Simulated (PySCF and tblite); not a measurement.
Computed ¹H and ¹³C shifts (ppm) of 4 molecules with 6 carbons each, averaged over conformers at 298.15 K: GIAO PBE0/pcSseg-1 (IEF-PCM, chloroform) on GFN2-xTB geometries, unscaled, against TMS (¹H), TMS (¹³C) at the same level; H on other atoms than carbon is left out (PySCF, tblite).

P. ¹H: 7.53 (2H), 6.92 (2H), 6.89 (1H) ¹³C: 154.1 (1C), 135.9 (2C), 121.4 (1C), 117.7 (2C)
Q. ¹H: 7.42 (1H), 7.35 (1H), 7.09 (1H), 6.89 (1H) ¹³C: 159.7 (1C), 142.3 (1C), 131.3 (1C), 122.1 (1C), 121.2 (1C), 120.3 (1C)
R. ¹H: 8.80 (2H), 7.06 (2H), 4.11 (3H) ¹³C: 174.6 (1C), 157.3 (2C), 115.2 (2C), 56.7 (1C)
S. ¹H: 8.57 (1H), 8.54 (1H), 7.63 (1H), 7.52 (1H), 4.10 (3H) ¹³C: 163.7 (1C), 147.7 (1C), 142.6 (1C), 130.6 (1C), 126.5 (1C), 56.9 (1C)

The molecules:
1. C₆H₆FN, SMILES Nc1ccccc1F
2. aniline, C₆H₇N, SMILES Nc1ccccc1
3. C6H7NO, SMILES COc1cccnc1
4. C6H7NO, SMILES COc1ccncc1

Q: Which spectrum belongs to which molecule?

A: P is 2; Q is 1; R is 4; S is 3.

Assigned:
1. [NH2:1][c:2]1[cH:3][cH:4][cH:5][cH:6][c:7]1[F:8]: ¹³C: 159.7 (C7), 142.3 (C2), 131.3 (C4), 122.1 (C6), 121.2 (C5), 120.3 (C3) ppm.
2. [NH2:1][c:2]1[cH:3][cH:4][cH:5][cH:6][cH:7]1: ¹³C: 154.1 (C2), 135.9 (C4/C6), 121.4 (C5), 117.7 (C3/C7) ppm.
3. [CH3:1][O:2][c:3]1[cH:4][cH:5][cH:6][n:7][cH:8]1: ¹³C: 163.7 (C3), 147.7 (C6), 142.6 (C8), 130.6 (C5), 126.5 (C4), 56.9 (C1) ppm.
4. [CH3:1][O:2][c:3]1[cH:4][cH:5][n:6][cH:7][cH:8]1: ¹³C: 174.6 (C3), 157.3 (C5/C7), 115.2 (C4/C8), 56.7 (C1) ppm.

Unscaled shifts at such levels can be off by 15 ppm or more for ¹³C and 0.8 ppm for ¹H.

For scale, the study of Nc1ccccc1F took 37 s on 1 thread of AMD EPYC 9R45 96-Core, on a host shared with other jobs (rough), launched as `OMP_NUM_THREADS=1 python ens_run.py task.json out`.
